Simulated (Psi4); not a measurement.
# C2H4F2 (1,2-difluoroethane): HF/aug-cc-pVDZ (ints tolerance 1e-08, sweep point 4)

What is the vertical ionisation energy of C2H4F2 (1,2-difluoroethane) at HF/aug-cc-pVDZ (ints tolerance 1e-08, sweep point 4)? 

Program for the calculation: Psi4 1.11.

4 further runs of the same task are left out: 4 set aside as unsound or not needed.

## 1. The system as given

The species is C2H4F2 (8 atoms), meant as a singlet with charge 0. As SMILES, `FCCF`. Geometry: relaxed at PBE0-D4/def2-TZVP. This is one conformer, not always the lowest.

Bond lengths: F1–C2 1.378 Å, C2–C3 1.498 Å, C3–F4 1.378 Å, C2–H5 1.094 Å, C2–H6 1.095 Å, C3–H7 1.095 Å, C3–H8 1.094 Å. Some angles: F1–C2–C3 110.9°, C2–C3–F4 110.9°, F1–C2–H5 108.2°, F1–C2–H6 108.3°, C3–C2–H5 110.5°, C3–C2–H6 109.4°, C2–C3–H7 109.4°, C2–C3–H8 110.5°, F4–C3–H7 108.3°, F4–C3–H8 108.2°.

## 2. The energy at HF/aug-cc-pVDZ (ints tolerance 1e-08, sweep point 4)

c2h4f2.in reads:

```
memory 1600 mb

molecule molecule1 {
  F     -2.48001987     1.46561489     1.65163953
  C     -0.21873580     1.35315729     0.36509509
  C      0.41177132    -1.31540056    -0.33519962
  F     -1.16809641    -2.17938335    -2.21636529
  H     -0.38017510     2.52815120    -1.32815621
  H      1.26658894     2.11263822     1.59088484
  H      2.36007896    -1.40306496    -1.02948500
  H      0.20860687    -2.56173163     1.30160556
  units bohr
  symmetry c1
}

set {
  basis          aug-cc-pVDZ
  reference      rhf
  puream         true
  scf_type       direct
  ints_tolerance 1e-08
  maxiter        60
}

e_tot, wfn = energy("scf", return_wfn=True)
print_variables()
```

Launch:

```bash
$ psi4 -n 1 c2h4f2.in c2h4f2.out
```

c2h4f2.out:

```text
[...]
  Running in c1 symmetry.
[...]
  Nuclear repulsion =  128.134632075241342
[...]
  Multiplicity = 1
[...]
  Nalpha       = 17
  Nbeta        = 17
[...]
    Number of basis functions: 128
[...]
   @DF-RHF iter   1:  -276.89362465617046   -6.48441e-01   2.74639e-03 DIIS/ADIIS
[...]
   @RHF iter   9:  -276.96511773148308   -1.50536e-07   8.40128e-07 DIIS
[...]
    Orbital Energies [Eh]
    ---------------------
    Doubly Occupied:
       1A    -26.301146     2A    -26.301145     3A    -11.330852
       4A    -11.330153     5A     -1.612281     6A     -1.601325
       7A     -1.053283     8A     -0.884149     9A     -0.737151
      10A     -0.736745    11A     -0.710526    12A     -0.680265
      13A     -0.674368    14A     -0.624726    15A     -0.543853
      16A     -0.530640    17A     -0.512592
[...]
  @RHF Final Energy:  -276.96511773148308
   => Energetics <=
    Nuclear Repulsion Energy =            128.1346320752413419
    One-Electron Energy =                -637.8690674054173542
    Two-Electron Energy =                 232.7693175986929077
    Total Energy =                       -276.9651177314830761
[...]
 Multipole Moments:
 ------------------------------------------------------------------------------------
     Multipole            Electronic (a.u.)      Nuclear  (a.u.)        Total (a.u.)
 ------------------------------------------------------------------------------------
 L = 1.  Multiply by 2.5417464519 to convert [e a0] to [Debye]
 Dipole X            :         -3.3372064            4.4835203            1.1463139
 Dipole Y            :         -0.6529379            0.8772153            0.2242774
 Dipole Z            :         -0.5165922            0.6940443            0.1774522
 Magnitude           :                                                    1.1814504
[...]
```

Run time: 9 s. Hardware: 1 thread of Intel Xeon at 2.70GHz, shared host; peak memory 0.26 GiB.

## 3. The doublet cation, same level

c2h4f2.inp reads:

```
memory 1.6 GB

molecule {
  1 2
  F     -2.48001987     1.46561489     1.65163953
  C     -0.21873580     1.35315729     0.36509509
  C      0.41177132    -1.31540056    -0.33519962
  F     -1.16809641    -2.17938335    -2.21636529
  H     -0.38017510     2.52815120    -1.32815621
  H      1.26658894     2.11263822     1.59088484
  H      2.36007896    -1.40306496    -1.02948500
  H      0.20860687    -2.56173163     1.30160556
  units au
  symmetry c1
}

set basis aug-cc-pVDZ
set reference uhf
set puream true
set scf_type direct
set ints_tolerance 1e-08
set maxiter 100

energy("hf")
```

Launch:

```bash
$ psi4 -n 1 c2h4f2.inp c2h4f2.out
```

c2h4f2.out:

```text
[...]
  Running in c1 symmetry.
[...]
  Nuclear repulsion =  128.134632075241342
[...]
  Multiplicity = 2
[...]
  Nalpha       = 17
  Nbeta        = 16
[...]
    Number of basis functions: 128
[...]
   @DF-UHF iter   1:  -276.40186076713650   -1.56678e-01   2.66342e-03 DIIS/ADIIS
[...]
   @UHF iter  24:  -276.50318850220998   -1.67135e-07   9.75061e-07 DIIS
[...]
   @S^2 Observed:                7.644156033E-01
[...]
    Orbital Energies [Eh]
    ---------------------
    Alpha Occupied:
       1A    -26.612771     2A    -26.612769     3A    -11.662640
       4A    -11.661882     5A     -1.914028     6A     -1.901706
       7A     -1.395194     8A     -1.185143     9A     -1.046953
      10A     -1.036360    11A     -1.014224    12A     -0.973492
      13A     -0.972927    14A     -0.928124    15A     -0.852569
      16A     -0.839460    17A     -0.824171
    Alpha Virtual:
      18A     -0.114256    19A     -0.088832    20A     -0.080366
      21A     -0.078218    22A     -0.056680    23A     -0.046288
      24A     -0.031224    25A     -0.013137    26A      0.000221
[...]
  @UHF Final Energy:  -276.50318850220998
   => Energetics <=
    Nuclear Repulsion Energy =            128.1346320752413419
    One-Electron Energy =                -627.8189455395798859
    Two-Electron Energy =                 223.1811249621285356
    Total Energy =                       -276.5031885022099800
  UHF NO Occupations:
  HONO-2 :   15  A 1.9977262
  HONO-1 :   16  A 1.9969651
[...]
 Multipole Moments:
 ------------------------------------------------------------------------------------
     Multipole            Electronic (a.u.)      Nuclear  (a.u.)        Total (a.u.)
 ------------------------------------------------------------------------------------
 L = 1.  Multiply by 2.5417464519 to convert [e a0] to [Debye]
 Dipole X            :         -2.5942113            4.4835203            1.8893089
 Dipole Y            :         -0.5075590            0.8772153            0.3696563
 Dipole Z            :         -0.4015736            0.6940443            0.2924707
 Magnitude           :                                                    1.9472219
[...]
```

Wall time 12 s (1 thread of Intel Xeon at 2.70GHz, shared host); peak memory 0.26 GiB.

## 4. Results

Level: HF/aug-cc-pVDZ (ints tolerance 1e-08, sweep point 4).

| quantity | value |
| --- | --- |
| singlet C2H4F2: total energy | -276.96512 Eh |
| singlet C2H4F2: dipole moment | 3.00 D |
| singlet C2H4F2: HOMO energy | -13.95 eV |
| singlet C2H4F2: LUMO energy | 0.87 eV |
| singlet C2H4F2: HOMO–LUMO gap | 14.82 eV |
| doublet cation: total energy | -276.50319 Eh |
| doublet cation: HOMO energy (highest over α and β) | -21.93 eV |
| doublet cation: LUMO energy (lowest over α and β) | -11.19 eV |
| doublet cation: ⟨S²⟩ | 0.764 |
| vertical ionisation energy (to the doublet cation) | 12.570 eV |

**Reading.** Removing an electron at fixed nuclei costs 12.57 eV (290 kcal/mol). −ε(HOMO) before ionisation, 13.95 eV, is 1.38 eV above this ionisation energy.
